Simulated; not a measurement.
Input file:

```yaml
crystal:
  periodic: [false, false, false]
  atoms:
    - {symbol: Ge, position_ang: [0.000000, 0.000000, -2.596412]}
    - {symbol: Mg, position_ang: [0.000000, 0.000000, -0.043794]}
    - {symbol: H, position_ang: [0.000000, 0.000000, 2.640206]}
basis:
  gaussian: {orbitals: 6-31G}
magnetization: {spin_polarized: true, initial_magnetization: 3}
correlation: {method: ccsdt_q_b, electrons: outside_noble_gas}
```

```sh
$ dft run in.yaml --threads 1 --pin off --events-out ev --progress --plain --max-ram 2393MiB
```

Log:

```
712 factors; integrals over basis functions are off by at most 1.5e-7 eV
mean field evaluation 1: about -61907.8462 eV, gradient 5.4e0 eV
mean field evaluation 2: about -61907.8719 eV, gradient 5.4e0 eV
mean field evaluation 4: about -61908.7883 eV, gradient 1.9e0 eV
mean field evaluation 8: about -61909.0237 eV, gradient 1.8e-1 eV
mean field evaluation 16: about -61907.8462 eV, gradient 5.4e0 eV
mean field evaluation 32: about -61908.6900 eV, gradient 4.9e-4 eV
mean field evaluation 64: about -61903.4106 eV, gradient 1.3e1 eV
mean field evaluation 96: about -61907.5062 eV, gradient 2.6e0 eV
mean field evaluation 128: about -61907.6855 eV, gradient 1.6e0 eV
mean field evaluation 160: about -61907.0688 eV, gradient 1.2e0 eV
...
cycle  20  -1.61123443 eV  change    2.2e-5 eV  update   1.1e-5
cycle  21  -1.61121531 eV  change    1.9e-5 eV  update   7.6e-6
cycle  22  -1.61120148 eV  change    1.4e-5 eV  update   5.5e-6
cycle  23  -1.61119453 eV  change    7.0e-6 eV  update   3.8e-6
cycle  24  -1.61119040 eV  change    4.1e-6 eV  update   2.7e-6
cycle  25  -1.61118846 eV  change    1.9e-6 eV  update   1.8e-6
cycle  26  -1.61118792 eV  change    5.4e-7 eV  update   1.2e-6
cycle  27  -1.61118786 eV  change    6.1e-8 eV  update   8.4e-7
cycle  28  -1.61118829 eV  change   -4.3e-7 eV  update   5.8e-7
cycle  29  -1.61118839 eV  change   -1.0e-7 eV  update   3.4e-7
perturbative correction -0.00283110 eV, -0.0001040409 hartree
Total energy: -61910.63926190 eV, -2275.1740283364 hartree
```

Ran on 1 thread of Arm Neoverse V1, shared host: 11 s wall, 0.11 GiB peak host memory.
